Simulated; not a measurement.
Consider the formal exchange of groups at a C–C bond: `CCCC(C)CCC` + `CCC(C)S` → `CC(C)C(C)S` + `CCCC(C)CC`.

Calculated with an electronic-structure code (gas phase, PBE0-D4/def2-TZVP geometries, no zero-point term in ΔE). CBS: MP2 limit from def2 TZ/QZ plus the TZ coupled-cluster correction, frozen cores. DFT in def2-TZVPP. Each species was taken in one conformer, which may not be the lowest.

(1) Is it downhill or uphill in electronic energy at CCSD(T)/CBS, and by how much? (An estimate is asked.)

(2) What do these levels give: LDA (SPW92), PBE-D4, r2SCANh-D4, CAM-B3LYP-D4, B2PLYP, PBE-QIDH, r2SCAN, MP2/def2-SVP, MP2/def2-TZVPP, SCS-MP2/def2-QZVPP, HF/CBS(def2), CCSD/CBS(def2)? (An estimate is asked.)

Largest T1 diagnostic among the species: 0.009.

Answers

(1) The calculation gave: Nearly level: ΔE = -2.1 kJ/mol.

(2) The program gave: LDA (SPW92) -4.0, PBE-D4 -0.1, r2SCANh-D4 -0.2, CAM-B3LYP-D4 0.8, B2PLYP 0.5, PBE-QIDH -0.9, r2SCAN -0.5, MP2/def2-SVP -1.2, MP2/def2-TZVPP -3.2, SCS-MP2/def2-QZVPP -1.5, HF/CBS(def2) 5.8, CCSD/CBS(def2) -0.7 kJ/mol.

Leaving LDA and LC-ωPBE aside and taking each functional with its dispersion term where it has one, the values, not all of them listed here, spread over 2.4 kJ/mol, from revPBE-D4 to BHLYP-D4. LDA lies −4.9 kJ/mol from PBE without D4. In def2-TZVPP, CCSD(T) changes the Hartree–Fock value by −7.2 kJ/mol (the triples alone add −1.4 kJ/mol) and MP2 changes it by −8.9 kJ/mol.

Wall-clock times of runs on species here (15 to 26 atoms): revPBE-D4/def2-TZVPP single point (4 runs), 1.8 to 10 s each on 2 to 6 threads, plus one NVIDIA H100 GPU for 3 of the runs; PBE0-D4/def2-TZVP vibrational analysis, 4.3 min on 4 threads. They ran on AMD EPYC 7R13 or Intel Xeon (where recorded). Some hosts and some GPUs were shared with other jobs. The program was a development build.
